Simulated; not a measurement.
Volume per atom (Å³) in related cells

A. TiO2 (rutile, P4₂/mnm)
B. TiO2 (anatase, I4₁/amd)
C. TiO2 (Pbcn)

Plane-wave PAW calculations with the program, its PAW set soft_1. Each column's cells are at rest at that level. The structures are the rest points that the relaxations reached, not proven lowest.

```
cell    PBE  r2SCAN (own geometry)
----  -----  ---------------------
A     10.65                  10.41
B     11.67                  11.41
C     10.47                  10.22
```

With PBE the value is lowest for C and highest for B. With r2SCAN (own geometry) the value is lowest for C and highest for B.
